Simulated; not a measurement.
Two isomers of C2H4FNS: A = `N/C=C(/F)S`, B = `NC(=S)CF`.

Calculated with an electronic-structure code (gas phase, PBE0-D4/def2-TZVP geometries, no zero-point term in ΔE). CCSD(T)/CBS adds triple-zeta CCSD(T) − MP2 to the extrapolated MP2 energy (def2 sets, frozen cores). DFT in def2-TZVPP. B3LYP here is the variant with VWN-RPA as its local correlation; programs differ in this. Each species was taken in one conformer, which may not be the lowest.

A:

Z-matrix (Å, degrees):
```
N
C 1 1.375
H 1 1.007 2 115.4
H 1 1.010 2 114.5 3 134.3
C 2 1.335 1 126.0 3 -148.9
H 2 1.085 1 116.0 3 35.4
S 5 1.737 2 124.8 1 9.3
F 5 1.353 2 118.7 1 -173.6
H 7 1.349 5 98.7 2 -99.9
```

B:

Z-matrix (Å, degrees):
```
C
F 1 1.387
C 1 1.505 2 112.1
H 1 1.091 2 108.5 3 120.7
H 1 1.091 2 108.5 3 -120.7
S 3 1.641 1 119.5 2 -179.9
N 3 1.328 1 114.8 2 0.1
H 7 1.007 3 120.4 1 -0.0
H 7 1.006 3 119.2 1 180.0
```

Q: Which isomer does CCSD(T)/CBS put lower? Give the gap. (An estimate is asked.)

A: Computed: B, by 79.5 kJ/mol.

Q: Give E(B) − E(A) in kJ/mol with CCSD(T)/def2-SVP, LDA (SPW92), CCSD/def2-TZVPP, PBE-D4, B3LYP, BLYP-D4, HF/def2-TZVPP. (Best estimate.)

A: the program gave: CCSD(T)/def2-SVP -84.4, LDA (SPW92) -72.0, CCSD/def2-TZVPP -79.9, PBE-D4 -74.1, B3LYP -78.8, BLYP-D4 -76.5, HF/def2-TZVPP -90.3. None reverses the order clearly.

Q: Does the order hold for the free energy at 298.15 K (harmonic terms from PBE0-D4)? (An estimate is asked.)

A: The calculation gave: Yes: G(B) − G(A) = -69.4 kJ/mol, for one conformer each.

Largest T1 diagnostic: 0.016.

In def2-TZVPP, CCSD(T) changes the Hartree–Fock value by +9.7 kJ/mol (the triples alone add −0.7 kJ/mol) and MP2 changes it by +4.7 kJ/mol. From PBE to PBE0 (25 % exact exchange), in def2-TZVPP and without D4, E(B) − E(A) moves by −3.2 kJ/mol.

Wall times of runs on species here (9 atoms): BLYP-D4/def2-TZVPP single point (2 runs), 3 to 3.3 s each; PBE-D4/def2-TZVPP single point (2 runs), 3.5 to 4.1 s each; PBE0-D4/def2-TZVPP single point (2 runs), 3.8 to 4.4 s each; PBE0-D4/def2-TZVP relaxation (2 runs), 32 to 49 s each; CCSD(T)/def2-TZVPP single point (2 runs), 2.7 to 3.5 min each; PBE0-D4/def2-TZVP vibrational analysis (2 runs), 3 to 3.3 min each. They ran on 2 threads of Arm Neoverse V1. The hosts were shared, so the times are rough. The program was a development build.
